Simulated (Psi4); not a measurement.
# NS (Mononitrogen monosulfide) at UMP2/cc-pVDZ (density fitting, density fitting for correlation, sweep point 1), part 2 of 2

Psi4 1.11. Earlier steps stand in the parts before.

## (3) The quartet

The input, input.dat:

```
memory 1600 MB

molecule system {
  0 4
  N      0.000000     0.000000     0.000000
  S      0.000000     0.000000     1.463180
  symmetry c1
}

set basis cc-pVDZ
set reference uhf
set puream true
set scf_type df
set num_frozen_docc 6
set maxiter 150

e = energy("mp2")
```

Launch:

```sh
$ psi4 -i input.dat -o output.dat -n 1
```

output.dat:

```text
Psi4 1.11 release

   => Loading Basis Set <=

    Name: CC-PVDZ
    Role: ORBITAL
    Keyword: BASIS

         ---------------------------------------------------------
                                   SCF
                              UHF Reference
                        1 Threads,   1525 MiB Core
         ---------------------------------------------------------

  ==> Geometry <==

    Molecular point group: c1
    Full point group: C_inf_v

    Geometry (in Angstrom), charge = 0, multiplicity = 4:

       Center              X                  Y                   Z               Mass
    ------------   -----------------  -----------------  -----------------  -----------------
         N            0.000000000000     0.000000000000    -1.017525772219    14.003074004430
         S            0.000000000000     0.000000000000     0.445654227781    31.972071174400

  Running in c1 symmetry.

  Rotational constants: A = ************  B =      0.80859  C =      0.80859 [cm^-1]
  Rotational constants: A = ************  B =  24241.00612  C =  24241.00612 [MHz]
  Nuclear repulsion =   40.506190349129973

  Charge       = 0
  Multiplicity = 4
  Electrons    = 23
  Nalpha       = 13
  Nbeta        = 10

  ==> Algorithm <==

  SCF Algorithm Type is DF.
  DIIS enabled.
  MOM disabled.
  Fractional occupation disabled.
  Guess Type is SAD.
  Energy threshold   = 1.00e-08
  Density threshold  = 1.00e-08
  Integral threshold = 1.00e-12

  ==> Primary Basis <==

  Basis Set: CC-PVDZ
    Blend: CC-PVDZ
    Number of shells: 14
    Number of basis functions: 32
    Number of Cartesian functions: 34
    Spherical Harmonics?: true
    Max angular momentum: 2

   => Loading Basis Set <=

    Name: (CC-PVDZ AUX)
    Role: JKFIT
    Keyword: DF_BASIS_SCF

  ==> Integral Setup <==

  DFHelper Memory: AOs need 0.002 GiB; user supplied 1.118 GiB.
  SCF_SUBTYPE=INCORE selected. In-core MEM_DF algorithm will be used.
  Using in-core AOs.

  ==> MemDFJK: Density-Fitted J/K Matrices <==

    J tasked:                   Yes
    K tasked:                   Yes
    wK tasked:                   No
    Memory [MiB]:              1144
    Algorithm:                 Core
    Schwarz Cutoff:           1E-12
    Mask sparsity (%):       0.0000
    Fitting Condition:        1E-10

   => Auxiliary Basis Set <=

  Basis Set: (CC-PVDZ AUX)
    Blend: CC-PVDZ-JKFIT
    Number of shells: 60
    Number of basis functions: 182
    Number of Cartesian functions: 211
    Spherical Harmonics?: true
    Max angular momentum: 3

  Minimum eigenvalue in the overlap matrix is 1.6902090809E-02.
  Reciprocal condition number of the overlap matrix is 5.6758231930E-03.
    Using symmetric orthogonalization.

  ==> Pre-Iterations <==

  SCF Guess: Superposition of Atomic Densities via on-the-fly atomic UHF (no occupation information).

   -------------------------
    Irrep   Nso     Nmo
   -------------------------
     A         32      32
   -------------------------
    Total      32      32
   -------------------------

  ==> Iterations <==

                           Total Energy        Delta E     RMS |[F,P]|

   @DF-UHF iter SAD:  -451.35373999961570   -4.51354e+02   0.00000e+00
   @DF-UHF iter   1:  -451.73983978687289   -3.86100e-01   7.45138e-03 ADIIS/DIIS
   @DF-UHF iter   2:  -451.78389038514109   -4.40506e-02   5.55908e-03 ADIIS/DIIS
   @DF-UHF iter   3:  -451.79988396154880   -1.59936e-02   1.82289e-03 ADIIS/DIIS
   @DF-UHF iter   4:  -451.80599770870094   -6.11375e-03   7.58125e-04 ADIIS/DIIS
   @DF-UHF iter   5:  -451.80732491100031   -1.32720e-03   4.33280e-04 ADIIS/DIIS
   @DF-UHF iter   6:  -451.80772466919689   -3.99758e-04   1.31731e-04 ADIIS/DIIS
   @DF-UHF iter   7:  -451.80775793667328   -3.32675e-05   3.23983e-05 DIIS
   @DF-UHF iter   8:  -451.80776001960845   -2.08294e-06   1.56517e-05 DIIS
   @DF-UHF iter   9:  -451.80776097402429   -9.54416e-07   5.68679e-06 DIIS
   @DF-UHF iter  10:  -451.80776109618631   -1.22162e-07   1.64159e-06 DIIS
   @DF-UHF iter  11:  -451.80776110442218   -8.23587e-09   3.38046e-07 DIIS
   @DF-UHF iter  12:  -451.80776110462745   -2.05262e-10   8.94479e-08 DIIS
   @DF-UHF iter  13:  -451.80776110463756   -1.01181e-11   2.09546e-08 DIIS
   @DF-UHF iter  14:  -451.80776110463825   -6.82121e-13   4.83447e-09 DIIS
  Energy and wave function converged.

  ==> Post-Iterations <==

   @Spin Contamination Metric:   4.020640677E-02
   @S^2 Expected:                3.750000000E+00
   @S^2 Observed:                3.790206407E+00
   @S   Expected:                1.500000000E+00
   @S   Observed:                1.500000000E+00

    Orbital Energies [Eh]
    ---------------------

    Alpha Occupied:

       1A    -92.012419     2A    -15.698321     3A     -9.014012
       4A     -6.699224     5A     -6.696563     6A     -6.696563
       7A     -1.331263     8A     -0.917582     9A     -0.658718
      10A     -0.652497    11A     -0.652497    12A     -0.365519
      13A     -0.365519

    Alpha Virtual:

      14A      0.232047    15A      0.641725    16A      0.650611
      17A      0.650611    18A      0.712027    19A      0.762668
      20A      0.773242    21A      0.773242    22A      0.834766
      23A      0.834766    24A      0.930887    25A      0.930887
      26A      1.354952    27A      1.454884    28A      1.943537
      29A      1.943537    30A      2.210770    31A      2.210770
      32A      2.763701

    Beta Occupied:

       1A    -92.002475     2A    -15.618492     3A     -9.003757
       4A     -6.684677     5A     -6.675291     6A     -6.675291
       7A     -1.163283     8A     -0.629567     9A     -0.443706
      10A     -0.443706

    Beta Virtual:

      11A     -0.031630    12A      0.119115    13A      0.119115
      14A      0.283663    15A      0.676706    16A      0.687759
      17A      0.687759    18A      0.794397    19A      0.844548
      20A      0.844548    21A      0.891415    22A      0.944994
      23A      0.944994    24A      1.062060    25A      1.062060
      26A      1.461365    27A      1.531609    28A      2.090556
      29A      2.090556    30A      2.350472    31A      2.350472
      32A      2.883543

    Final Occupation by Irrep:
              A
    DOCC [    10 ]
    SOCC [     3 ]
    NA   [    13 ]
    NB   [    10 ]

  @DF-UHF Final Energy:  -451.80776110463825

   => Energetics <=

    Nuclear Repulsion Energy =             40.5061903491299731
    One-Electron Energy =                -703.5269593393993546
    Two-Electron Energy =                 211.2130078856311286
    Total Energy =                       -451.8077611046383026

  UHF NO Occupations:
  HONO-2 :   11  A 1.0000000
  HONO-1 :   12  A 1.0000000
  HONO-0 :   13  A 1.0000000
  LUNO+0 :   14  A 0.0090206
  LUNO+1 :   15  A 0.0090206
  LUNO+2 :   16  A 0.0016064
  LUNO+3 :   17  A 0.0005372

Computation Completed

Properties will be evaluated at   0.000000,   0.000000,   0.000000 [a0]

Properties computed using the SCF density matrix

 Multipole Moments:

 ------------------------------------------------------------------------------------
     Multipole            Electronic (a.u.)      Nuclear  (a.u.)        Total (a.u.)
 ------------------------------------------------------------------------------------

 L = 1.  Multiply by 2.5417464519 to convert [e a0] to [Debye]
 Dipole X            :         -0.0000000            0.0000000           -0.0000000
 Dipole Y            :          0.0000000            0.0000000            0.0000000
 Dipole Z            :         -0.1937183            0.0147157           -0.1790026
 Magnitude           :                                                    0.1790026

 ------------------------------------------------------------------------------------

	total time  =          0 seconds =       0.00 minutes

  //>>>>>>>>>>>>>>>>>>>>>>>>>>>>>>>>>>>//
  //               DFMP2               //
  //<<<<<<<<<<<<<<<<<<<<<<<<<<<<<<<<<<<//

   => Loading Basis Set <=

    Name: (CC-PVDZ AUX)
    Role: RIFIT
    Keyword: DF_BASIS_MP2

	 --------------------------------------------------------
	                          DF-MP2
	      2nd-Order Density-Fitted Moller-Plesset Theory
	              UMP2 Wavefunction,   1 Threads

	 --------------------------------------------------------

	 --------------------------------------------------------
	                 NBF =    32, NAUX =   132
	 --------------------------------------------------------
	   CLASS    FOCC     OCC    AOCC    AVIR     VIR    FVIR
	   ALPHA       6      13       7      19      19       0
	    BETA       6      10       4      22      22       0
	 --------------------------------------------------------

	-----------------------------------------------------------
	 ==================> DF-MP2 Energies <====================
	-----------------------------------------------------------
	 Reference Energy          =    -451.8077611046382458 [Eh]
	 Singles Energy            =      -0.0000000000000000 [Eh]
	 Same-Spin Energy          =      -0.0664373152777726 [Eh]
	 Opposite-Spin Energy      =      -0.1581423582981117 [Eh]
	 Correlation Energy        =      -0.2245796735758843 [Eh]
	 Total Energy              =    -452.0323407782141203 [Eh]
	-----------------------------------------------------------
	 ================> DF-SCS-MP2 Energies <==================
	-----------------------------------------------------------
	 SCS Same-Spin Scale       =       0.3333333333333333 [-]
	 SCS Opposite-Spin Scale   =       1.2000000000000000 [-]
	 SCS Same-Spin Energy      =      -0.0221457717592575 [Eh]
	 SCS Opposite-Spin Energy  =      -0.1897708299577340 [Eh]
	 SCS Correlation Energy    =      -0.2119166017169915 [Eh]
	 SCS Total Energy          =    -452.0196777063552531 [Eh]
	-----------------------------------------------------------

	total time  =          0 seconds =       0.00 minutes

    Psi4 run time: 0:00:00.67
```

Run time: 1.5 s. Hardware: 1 thread of Intel Xeon Platinum 8375C at 2.90GHz (Ice Lake), shared host; peak memory 0.24 GiB.

## (4) What came out

The summary covers parts 1 to 2.

At UMP2/cc-pVDZ (density fitting, density fitting for correlation, sweep point 1), 6 core orbitals frozen:

| quantity | value |
| --- | --- |
| doublet: total energy | -452.15801 Eh |
| doublet: HOMO energy (Hartree–Fock orbitals) (highest over α and β) | -9.48 eV |
| doublet: LUMO energy (Hartree–Fock orbitals) (lowest over α and β) | 0.74 eV |
| doublet: correlation energy (6 core orbitals frozen) | -243.9 mEh |
| doublet: ⟨S²⟩ of the reference determinant | 1.073 |
| quartet: total energy | -452.03234 Eh |
| quartet: HOMO energy (Hartree–Fock orbitals) (highest over α and β) | -9.95 eV |
| quartet: LUMO energy (Hartree–Fock orbitals) (lowest over α and β) | -0.86 eV |
| quartet: correlation energy (6 core orbitals frozen) | -224.6 mEh |
| quartet: ⟨S²⟩ of the reference determinant | 3.790 |
| vertical energy of the quartet above the doublet | 3.420 eV |

What this shows: At this shape the quartet lies 3.42 eV (330 kJ/mol) above the doublet. ⟨S²⟩ (doublet) is 1.07 where a pure doublet has 0.75: the reference is spin-contaminated.
